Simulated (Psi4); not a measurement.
# UTPSS/def2-TZVP (ints tolerance 1e-10, sweep point 5) run of SiH (SMILES [SiH])

What is the vertical doublet–quartet gap of SiH at UTPSS/def2-TZVP (ints tolerance 1e-10, sweep point 5)? 

The results are computed with Psi4 1.11.

4 further runs of the same task are left out: 4 set aside as unsound or not needed.

### Step 1. Starting point

SiH has 2 atoms, charge 0, and is taken as a doublet. SMILES: `[SiH]`. The coordinates come from a PBE0-D4/def2-TZVP relaxation.

Bond lengths: Si1–H2 1.532 Å.

### Step 2. A single-point energy at UTPSS/def2-TZVP (ints tolerance 1e-10, sweep point 5)

input.inp

```
memory 1600 mb

molecule mol {
  0 2
  Si     0.00000000     0.00000000    -0.01432412
  H      0.00000000     0.00000000     2.88020718
  units bohr
  symmetry c1
}

set {
  basis def2-TZVP
  reference uks
  puream true
  scf_type direct
  dft_radial_points 99
  dft_spherical_points 590
  ints_tolerance 1e-10
  maxiter 100
}

e = energy("tpss")
```

On the command line:

```
$ psi4 input.inp input.out -n 1
```

input.out:

```text
[...]
  Running in c1 symmetry.
[...]
  Nuclear repulsion =    4.836707068947569
[...]
  Multiplicity = 2
[...]
  Nalpha       = 8
  Nbeta        = 7
[...]
    Number of basis functions: 43
[...]
   @DF-UKS iter   1:  -289.98122988992782   -3.09079e-01   6.92686e-03 DIIS/ADIIS
[...]
   @UKS iter  11:  -290.01125828635872   -6.12715e-10   4.61604e-07 DIIS
[...]
   @S^2 Observed:                7.578933413E-01
[...]
    Orbital Energies [Eh]
    ---------------------
    Alpha Occupied:
       1A    -65.707294     2A     -5.137805     3A     -3.518863
       4A     -3.512298     5A     -3.506418     6A     -0.451110
       7A     -0.254369     8A     -0.170672
    Alpha Virtual:
       9A     -0.148831    10A      0.022346    11A      0.142554
      12A      0.170139    13A      0.172193    14A      0.172315
      15A      0.175715    16A      0.177692    17A      0.178498
      18A      0.188826    19A      0.327595    20A      0.453721
      21A      0.910905    22A      0.911853    23A      0.914618
      24A      0.914939    25A      0.927620    26A      0.931868
[...]
  @UKS Final Energy:  -290.01125828635872
   => Energetics <=
    Nuclear Repulsion Energy =              4.8367070689475691
    One-Electron Energy =                -410.9513974421758462
    Two-Electron Energy =                 137.3152429854625041
    DFT Exchange-Correlation Energy =     -21.2118108985929332
    Empirical Dispersion Energy =           0.0000000000000000
    VV10 Nonlocal Energy =                  0.0000000000000000
    Total Energy =                       -290.0112582863587249
[...]
 Multipole Moments:
 ------------------------------------------------------------------------------------
     Multipole            Electronic (a.u.)      Nuclear  (a.u.)        Total (a.u.)
 ------------------------------------------------------------------------------------
 L = 1.  Multiply by 2.5417464519 to convert [e a0] to [Debye]
 Dipole X            :          0.0000000            0.0000000            0.0000000
 Dipole Y            :         -0.0000000            0.0000000           -0.0000000
 Dipole Z            :         -1.3208035            1.3848507            0.0640473
 Magnitude           :                                                    0.0640473
[...]
```

Wall time 12 s (1 thread of Intel Xeon at 2.70GHz, shared host); peak memory 0.54 GiB.

### Step 3. The quartet, same level

input.inp

```
memory 1.6 GB

molecule {
  0 4
  Si     0.00000000     0.00000000    -0.01432412
  H      0.00000000     0.00000000     2.88020718
  units bohr
  symmetry c1
}

set basis def2-TZVP
set reference uks
set puream true
set scf_type direct
set dft_radial_points 99
set dft_spherical_points 590
set ints_tolerance 1e-10
set maxiter 100

E = energy('tpss')
print_variables()
```

On the command line:

```
$ psi4 input.inp input.out -n 1
```

input.out:

```text
[...]
  Running in c1 symmetry.
[...]
  Nuclear repulsion =    4.836707068947569
[...]
  Multiplicity = 4
[...]
  Nalpha       = 9
  Nbeta        = 6
[...]
    Number of basis functions: 43
[...]
   @DF-UKS iter   1:  -289.92600373899165   -2.53853e-01   7.07253e-03 DIIS/ADIIS
[...]
   @UKS iter   9:  -289.95346615014023   -2.71756e-08   5.72015e-07 DIIS
[...]
   @S^2 Observed:                3.751884089E+00
[...]
    Orbital Energies [Eh]
    ---------------------
    Alpha Occupied:
       1A    -65.710909     2A     -5.143385     3A     -3.519193
       4A     -3.518765     5A     -3.518765     6A     -0.484660
       7A     -0.311556     8A     -0.181996     9A     -0.181996
    Alpha Virtual:
      10A     -0.014170    11A      0.130409    12A      0.145248
      13A      0.145248    14A      0.155571    15A      0.158859
      16A      0.158859    17A      0.166882    18A      0.166882
      19A      0.305987    20A      0.417637    21A      0.882024
      22A      0.882024    23A      0.892132    24A      0.892132
      25A      0.897332    26A      0.897332    27A      0.944362
[...]
  @UKS Final Energy:  -289.95346615014023
   => Energetics <=
    Nuclear Repulsion Energy =              4.8367070689475691
    One-Electron Energy =                -410.7873214159927215
    Two-Electron Energy =                 137.2219348194241775
    DFT Exchange-Correlation Energy =     -21.2247866225192787
    Empirical Dispersion Energy =           0.0000000000000000
    VV10 Nonlocal Energy =                  0.0000000000000000
    Total Energy =                       -289.9534661501402297
[...]
 Multipole Moments:
 ------------------------------------------------------------------------------------
     Multipole            Electronic (a.u.)      Nuclear  (a.u.)        Total (a.u.)
 ------------------------------------------------------------------------------------
 L = 1.  Multiply by 2.5417464519 to convert [e a0] to [Debye]
 Dipole X            :         -0.0000000            0.0000000           -0.0000000
 Dipole Y            :          0.0000000            0.0000000            0.0000000
 Dipole Z            :         -1.3882632            1.3848507           -0.0034125
 Magnitude           :                                                    0.0034125
[...]
```

Run time: 13 s. Hardware: 1 thread of Intel Xeon at 2.70GHz, shared host; peak memory 0.54 GiB.

### Step 4. Outcome

At UTPSS/def2-TZVP (ints tolerance 1e-10, sweep point 5):

| quantity | value |
| --- | --- |
| doublet: total energy | -290.01126 Eh |
| doublet: dipole moment | 0.16 D |
| doublet: HOMO energy (highest over α and β) | -4.64 eV |
| doublet: LUMO energy (lowest over α and β) | -4.05 eV |
| doublet: ⟨S²⟩ | 0.758 |
| quartet: total energy | -289.95347 Eh |
| quartet: dipole moment | 0.01 D |
| quartet: HOMO energy (highest over α and β) | -4.95 eV |
| quartet: ⟨S²⟩ | 3.752 |
| vertical energy of the quartet above the doublet | 1.573 eV |

In words: At this shape the quartet lies 1.57 eV (36 kcal/mol) above the doublet.
